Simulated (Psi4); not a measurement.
**NH2 (SMILES [NH2]) at U-wB97M-V/def2-TZVPPD**

Aim: the vertical doublet–quartet gap of NH2 at U-wB97M-V/def2-TZVPPD, from 2 runs. 

Program for the calculation: Psi4 1.11.

## 1. The structure to begin with

NH2: 3 atoms, total charge 0, spin state doublet. SMILES: `[NH2]`. Geometry: relaxed at PBE0-D4/def2-TZVP.

Bond lengths: N1–H2 1.027 Å, N1–H3 1.027 Å. Angles: H2–N1–H3 103.1°.

## 2. A single-point energy at U-wB97M-V/def2-TZVPPD

Contents of calc.py:

```python
import psi4

psi4.set_memory(2200000000)
psi4.set_num_threads(1)
psi4.core.set_output_file('h2n.out', False)

m = psi4.geometry("""
0 2
N      0.337090    -0.200010     0.166180
H      0.130750     0.805920     0.159430
H     -0.467840    -0.605900    -0.325600
symmetry c1
""")

options = {'basis': 'def2-TZVPPD', 'reference': 'uks', 'puream': True, 'e_convergence': 1e-09, 'd_convergence': 1e-08, 'scf_type': 'pk', 'dft_radial_points': 99, 'dft_spherical_points': 590, 'maxiter': 100}
psi4.set_options(options)

energy_value = psi4.energy('wb97m-v')
print(f'wb97m-v energy: {energy_value:.10f} Eh')
for k, v in sorted(psi4.core.scalar_variables().items()):
    print(f'{k:45s} {v:18.10f}')
```

Run with:

```
$ python calc.py
```

h2n.out:

```text
[...]
  Running in c1 symmetry.
[...]
  Nuclear repulsion =    7.543471872528530
[...]
  Multiplicity = 2
[...]
  Nalpha       = 5
  Nbeta        = 4
[...]
    Number of basis functions: 71
[...]
   @UKS iter   1:   -55.80499139128038   -5.26548e-01   5.51058e-03 DIIS/ADIIS
[...]
   @UKS iter  10:   -55.87524048313501   -9.71312e-12   5.33090e-09 DIIS
[...]
   @S^2 Observed:                7.532365012E-01
[...]
    Orbital Energies [Eh]
    ---------------------
    Alpha Occupied:
       1A    -14.536721     2A     -0.977301     3A     -0.582173
       4A     -0.442026     5A     -0.418295
    Alpha Virtual:
       6A      0.053115     7A      0.127889     8A      0.162879
       9A      0.174021    10A      0.200640    11A      0.218284
      12A      0.226181    13A      0.286072    14A      0.342320
      15A      0.350276    16A      0.370801    17A      0.401553
      18A      0.495165    19A      0.495321    20A      0.627926
      21A      0.631589    22A      0.645539    23A      0.683413
      24A      0.755129    25A      0.846026    26A      0.957484
[...]
  @UKS Final Energy:   -55.87524048313501
   => Energetics <=
    Nuclear Repulsion Energy =              7.5434718725285297
    One-Electron Energy =                 -90.1591372603844263
    Two-Electron Energy =                  32.0143289184783768
    DFT Exchange-Correlation Energy =      -5.3120935812099255
    Empirical Dispersion Energy =           0.0000000000000000
    VV10 Nonlocal Energy =                  0.0381895674524422
    Total Energy =                        -55.8752404831350091
[...]
 Multipole Moments:
 ------------------------------------------------------------------------------------
     Multipole            Electronic (a.u.)      Nuclear  (a.u.)        Total (a.u.)
 ------------------------------------------------------------------------------------
 L = 1.  Multiply by 2.5417464519 to convert [e a0] to [Debye]
 Dipole X            :          0.3019278           -0.9230241           -0.6210963
 Dipole Y            :         -0.1615972            0.4940110            0.3324138
 Dipole Z            :          0.0000000            0.0000000            0.0000000
 Magnitude           :                                                    0.7044569
[...]
```

On the terminal:

```text
wb97m-v energy: -55.8752404831 Eh
CURRENT ENERGY                                    -55.8752404831
CURRENT REFERENCE ENERGY                          -55.8752404831
DD SOLVATION ENERGY                                 0.0000000000
DFT FUNCTIONAL TOTAL ENERGY                       -55.8752404831
DFT TOTAL ENERGY                                  -55.8752404831
DFT VV10 ENERGY                                     0.0381895675
DFT XC ENERGY                                      -5.3120935812
GRID ELECTRONS ALPHA                                4.9999999957
GRID ELECTRONS BETA                                 3.9999999958
GRID ELECTRONS TOTAL                                8.9999999916
NUCLEAR REPULSION ENERGY                            7.5434718725
ONE-ELECTRON ENERGY                               -90.1591372604
PCM POLARIZATION ENERGY                             0.0000000000
PE ENERGY                                           0.0000000000
SCF ITERATION ENERGY                              -55.8752404831
SCF ITERATIONS                                     10.0000000000
SCF TOTAL ENERGY                                  -55.8752404831
TWO-ELECTRON ENERGY                                32.0143289185
XC GRID RADIAL POINTS                              99.0000000000
XC GRID SPHERICAL POINTS                          590.0000000000
XC GRID TOTAL POINTS                           170850.0000000000
```

Run time: 72 s. Hardware: 1 thread of Intel Xeon at 2.50GHz (Skylake/Cascade Lake), shared host; peak memory 1.2 GiB.

## 3. The quartet at the same level

Contents of calc.dat:

```
memory 2200 mb

molecule molecule1 {
  0 4
  N
  H 1 1.026897
  H 1 1.026892 2 103.0934
  symmetry c1
  no_reorient
  no_com
}

set basis def2-TZVPPD
set reference uks
set puream true
set e_convergence 1e-09
set d_convergence 1e-08
set scf_type pk
set dft_radial_points 99
set dft_spherical_points 590
set maxiter 100

e = energy("wb97m-v")
```

Run with:

```
$ psi4 -n 1 calc.dat calc.out
```

calc.out:

```text
[...]
  Running in c1 symmetry.
[...]
  Nuclear repulsion =    7.543469834310265
[...]
  Multiplicity = 4
[...]
  Nalpha       = 6
  Nbeta        = 3
[...]
    Number of basis functions: 71
[...]
   @UKS iter   1:   -55.58643699030618   -3.07993e-01   2.15224e-03 ADIIS/DIIS
[...]
   @UKS iter  11:   -55.59823197476123   -6.56541e-12   3.97993e-09 DIIS
[...]
   @S^2 Observed:                3.753183552E+00
[...]
    Orbital Energies [Eh]
    ---------------------
    Alpha Occupied:
       1A    -14.735360     2A     -1.144089     3A     -0.731548
       4A     -0.675128     5A     -0.591633     6A     -0.158020
    Alpha Virtual:
       7A      0.076729     8A      0.107990     9A      0.137170
      10A      0.170082    11A      0.179950    12A      0.206893
      13A      0.239592    14A      0.277976    15A      0.282715
      16A      0.296259    17A      0.351838    18A      0.423338
      19A      0.435306    20A      0.518225    21A      0.547527
      22A      0.561224    23A      0.608457    24A      0.665288
      25A      0.770095    26A      0.885278    27A      0.936623
[...]
  @UKS Final Energy:   -55.59823197476123
   => Energetics <=
    Nuclear Repulsion Energy =              7.5434698343102653
    One-Electron Energy =                 -88.6011928780872466
    Two-Electron Energy =                  30.6561265697679559
    DFT Exchange-Correlation Energy =      -5.2344132801245618
    Empirical Dispersion Energy =           0.0000000000000000
    VV10 Nonlocal Energy =                  0.0377777793723546
    Total Energy =                        -55.5982319747612266
[...]
 Multipole Moments:
 ------------------------------------------------------------------------------------
     Multipole            Electronic (a.u.)      Nuclear  (a.u.)        Total (a.u.)
 ------------------------------------------------------------------------------------
 L = 1.  Multiply by 2.5417464519 to convert [e a0] to [Debye]
 Dipole X            :          1.2688939           -0.8198494            0.4490445
 Dipole Y            :          1.0076657           -0.6510514            0.3566143
 Dipole Z            :         -0.0000000            0.0000000           -0.0000000
 Magnitude           :                                                    0.5734237
[...]
```

It took 81 s on 1 thread of Intel Xeon at 2.50GHz (Skylake/Cascade Lake), shared host; peak memory 1.2 GiB.

## 4. What came out

At U-wB97M-V/def2-TZVPPD:

| quantity | value |
| --- | --- |
| doublet: total energy | -55.87524 Eh |
| doublet: dipole moment | 1.79 D |
| doublet: HOMO energy (highest over α and β) | -11.22 eV |
| doublet: LUMO energy (lowest over α and β) | -0.74 eV |
| doublet: ⟨S²⟩ | 0.753 |
| quartet: total energy | -55.59823 Eh |
| quartet: dipole moment | 1.46 D |
| quartet: HOMO energy (highest over α and β) | -4.30 eV |
| quartet: ⟨S²⟩ | 3.753 |
| vertical energy of the quartet above the doublet | 7.538 eV |

**Reading.** At this shape the quartet lies 7.54 eV (174 kcal/mol) above the doublet.
